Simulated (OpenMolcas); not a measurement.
# One shape, several levels: SiH3F (SMILES F[SiH3])

Wanted: a comparison of 6 runs (M06-2X/def2-TZVPP, PBE/def2-TZVPP, PBE0/def2-TZVPP, TPSS/def2-TZVPP, revPBE/def2-TZVPP, CCSD(T)/def2-TZVPP) of SiH3F. 

Program for the calculation: OpenMolcas 26.06.

## 1. The system as given

SiH3F: 5 atoms, total charge 0, spin state singlet. As SMILES, `F[SiH3]`. The shape is that of a PBE0-D4/def2-TZVP optimisation.

Bond lengths: F1–Si2 1.600 Å, Si2–H3 1.482 Å, Si2–H4 1.482 Å, Si2–H5 1.482 Å. Angles: F1–Si2–H3 108.3°, F1–Si2–H4 108.3°, F1–Si2–H5 108.3°, H3–Si2–H4 110.6°, H3–Si2–H5 110.6°, H4–Si2–H5 110.6°.

## 2. Energy and gradient at M06-2X/def2-TZVPP (run 1)

Input file coord.xyz:

```xyz
5

F     -1.274600     0.162800     0.858000
Si     0.043300    -0.019300    -0.030700
H     -0.367800    -0.192600    -1.443700
H      0.768600    -1.217900     0.451600
H      0.880500     1.193400     0.123400
```

Input file mol.input:

```
&gateway
  baslib=$CurrDir
  coord=coord.xyz
  basis=def2-TZVPP
  group=NoSym

&seward
  gridinput
  Grid=UltraFine
  End of Grid

&scf
  ksdft=M062X
  thresholds=1e-10 1e-07 1e-07 1e-05
  prorbitals=1

&alaska
```

The basis set def2-TZVPP is read from a file made from the Basis Set Exchange's data (not shown).

Command:

```
$ export MOLCAS_MEM=1860
$ pymolcas mol.input > mol.log
```

Standard output:

```text
--- Start Module: gateway ---
[...]
--- Stop Module: gateway /rc=_RC_ALL_IS_WELL_ ---
[...]
      Basis functions          115
[...]
--- Start Module: scf ---
[...]
       Convergence after  13 Iterations
[...]
::    Total KS-DFT energy                            -391.1831037273
[...]
      Total spin, S                                     0.0000000000
[...]
      Total electronic charge=   26.000000
      Total            charge=   -0.000000
[...]
      Dipole Moment (debye):
      Origin of the operator (angstrom)=   -0.4343    0.0467    0.2913
                   X=  1.1187E+00               Y= -1.5443E-01               Z= -7.5416E-01           Total=  1.3580E+00
      Quadrupole Moment (debye*angstrom):
[...]
--- Stop Module: scf /rc=_RC_ALL_IS_WELL_ ---
[...]
--- Start Module: alaska ---
[...]
 *              Molecular gradients               *
 **************************************************
  Irreducible representation: a
 ------------------------------------------------------------------------------------------
                              X                       Y                       Z
 ------------------------------------------------------------------------------------------
  F1               -1.81986772742526E-03    2.50875096047487E-04    1.22502881859710E-03
  SI2              -1.47835003418528E-03    2.48430500640495E-04    1.05243528483534E-03
  H3               -1.02894297374034E-03   -5.01699724035354E-04   -3.86536750526689E-03
  H4                1.99896640283170E-03   -3.20221878678462E-03    1.23878179279158E-03
  H5                2.32819433258014E-03    3.20461291414231E-03    3.49121609041020E-04
 ------------------------------------------------------------------------------------------
--- Stop Module: alaska /rc=_RC_ALL_IS_WELL_ ---
[...]
```

It took 68 s on 1 thread of Intel Xeon Platinum 8259CL at 2.50GHz (Skylake/Cascade Lake), shared host; peak memory 0.7 GiB.

## 3. Energy and forces at PBE/def2-TZVPP (run 2)

Input file job.input:

```
>>> EXPORT MOLCAS_PRINT=2

&GATEWAY
 BasLib=$CurrDir
 Coord
 5
 bohr
 F     -2.40864492     0.30764741     1.62138501
 Si     0.08182514    -0.03647171    -0.05801459
 H     -0.69504127    -0.36396125    -2.72819761
 H      1.45244350    -2.30149745     0.85340032
 H      1.66390385     2.25519916     0.23319220
 Basis=def2-TZVPP
 Group=NoSym

&SEWARD
 GridInput
 Grid=UltraFine
 End of Grid

&SCF
 KSDFT=PBE
 Thresholds=1e-10 1e-07 1e-07 1e-05
 PrOrbitals=1 1

&ALASKA
```

The basis set def2-TZVPP is read from a file made from the Basis Set Exchange's data (not shown).

Command:

```
$ export MOLCAS_MEM=1860
$ pymolcas job.input > job.log
```

Standard output:

```text
--- Start Module: gateway ---
[...]
--- Stop Module: gateway /rc=_RC_ALL_IS_WELL_ ---
[...]
      Basis functions          115
[...]
--- Start Module: scf ---
[...]
       Convergence after  13 Iterations
[...]
::    Total KS-DFT energy                            -390.9858584418
[...]
      Total spin, S                                     0.0000000000
[...]
      Total electronic charge=   26.000000
      Total            charge=   -0.000000
[...]
      Dipole Moment (debye):
      Origin of the operator (angstrom)=   -0.4343    0.0467    0.2913
                   X=  9.6476E-01               Y= -1.3318E-01               Z= -6.5034E-01           Total=  1.1711E+00
      Quadrupole Moment (debye*angstrom):
[...]
--- Stop Module: scf /rc=_RC_ALL_IS_WELL_ ---
[...]
--- Start Module: alaska ---
[...]
 *              Molecular gradients               *
 **************************************************
  Irreducible representation: a
 ------------------------------------------------------------------------------------------
                              X                       Y                       Z
 ------------------------------------------------------------------------------------------
  F1                9.97607535043521E-03   -1.38022052863906E-03   -6.72937183567868E-03
  SI2              -6.56464842867877E-03    9.18793578798871E-04    4.46729049544548E-03
  H3                6.15783436119455E-04    4.17256893037454E-04    3.28988707919864E-03
  H4               -1.89027537343245E-03    2.69440483489225E-03   -8.78795051541426E-04
  H5               -2.13693498451661E-03   -2.65023477812054E-03   -1.49010687457429E-04
 ------------------------------------------------------------------------------------------
--- Stop Module: alaska /rc=_RC_ALL_IS_WELL_ ---
[...]
```

Wall time 55 s (1 thread of Intel Xeon Platinum 8259CL at 2.50GHz (Skylake/Cascade Lake), shared host); peak memory 0.7 GiB.

Runs 3 to 5 aren't shown in full; the table further down has their settings and results.

## 4. A single-point energy at CCSD(T)/def2-TZVPP (Cholesky decomposition) (run 6)

Input file calc.inp:

```
&GATEWAY
 BASLIB=$CurrDir
 COORD
 5
 angstrom
 F       -1.274600       0.162800       0.858000
 Si       0.043300      -0.019300      -0.030700
 H       -0.367800      -0.192600      -1.443700
 H        0.768600      -1.217900       0.451600
 H        0.880500       1.193400       0.123400
 BASIS=def2-TZVPP
 GROUP=NoSym

&SEWARD
 HIGH

&SCF
 THRESHOLDS=1e-10 1e-07 1e-07 1e-05
 PRORBITALS=1 1

&CHCC
 FROZEN=6
 THRESHOLD=1e-08
 MAXITERATIONS=80

&CHT3
 FROZEN=6
```

The basis set def2-TZVPP is read from a file made from the Basis Set Exchange's data (not shown).

Command:

```
$ export MOLCAS_MEM=1860
$ pymolcas calc.inp > calc.log
```

Standard output:

```text
--- Start Module: gateway ---
[...]
--- Stop Module: gateway /rc=_RC_ALL_IS_WELL_ ---
[...]
      Basis functions          115
[...]
       Convergence after  13 Iterations
[...]
::    Total SCF energy                               -390.2321123039
[...]
      Total spin, S                                     0.0000000000
[...]
      Total electronic charge=   26.000000
      Total            charge=   -0.000000
[...]
      Dipole Moment (debye):
      Origin of the operator (angstrom)=   -0.4343    0.0467    0.2913
                   X=  1.1823E+00               Y= -1.6320E-01               Z= -7.9696E-01           Total=  1.4351E+00
      Quadrupole Moment (debye*angstrom):
[...]
--- Start Module: chcc ---
[...]
--- Stop Module: chcc /rc=_RC_ALL_IS_WELL_ ---
[...]
--- Start Module: cht3 ---
[...]
--- Stop Module: cht3 /rc=_RC_ALL_IS_WELL_ ---
[...]
```

Wall time 9.3 min (1 thread of Intel Xeon Platinum 8259CL at 2.50GHz (Skylake/Cascade Lake), shared host); peak memory 0.26 GiB.

## 5. All runs side by side

```tsv
run	level	integral approximation	task	integration grid	energy (Eh)	dipole moment (D) of the reference	HOMO energy (eV)	LUMO energy (eV)	wall time
1	M06-2X/def2-TZVPP	none	gradient	UltraFine	-391.183104	1.36	-11.11	0.68	68 s
2	PBE/def2-TZVPP	none	gradient	UltraFine	-390.985858	1.17	-8.30	-1.02	55 s
3	PBE0/def2-TZVPP	none	gradient	UltraFine	-391.018800	1.27	-9.77	-0.13	53 s
4	TPSS/def2-TZVPP	none	gradient	UltraFine	-391.277771	1.17	-8.56	-0.77	64 s
5	revPBE/def2-TZVPP	none	gradient	UltraFine	-391.142797	1.14	-8.28	-0.91	52 s
6	CCSD(T)/def2-TZVPP (Cholesky decomposition)	CD high	energy	–	-390.646954	1.44	-13.36	2.91	9.3 min
```

## 6. What came out

| quantity | value |
| --- | --- |
| run 6: total energy | -390.64695 Eh |
| run 6: dipole moment (mean-field density) | 1.44 D |
| run 6: HOMO energy (Hartree–Fock orbitals) | -13.36 eV |
| run 6: LUMO energy (Hartree–Fock orbitals) | 2.91 eV |
| run 6: HOMO–LUMO gap (Hartree–Fock orbitals) | 16.27 eV |
| run 6: correlation energy (6 core orbitals frozen) | -414.8 mEh |
| run 6: (T) correction | -10.32 mEh |

Among the runs that give it from their own density at one geometry, the dipole moment runs from 1.14 D (revPBE/def2-TZVPP) to 1.36 D (M06-2X/def2-TZVPP). Among the like runs compared (one geometry, species and surroundings), the HOMO–LUMO gap runs from 7.28 eV (PBE/def2-TZVPP) to 11.79 eV (M06-2X/def2-TZVPP). Totals of different functionals can't be ranked against each other. All runs together took 14 min, the longest 9.3 min.
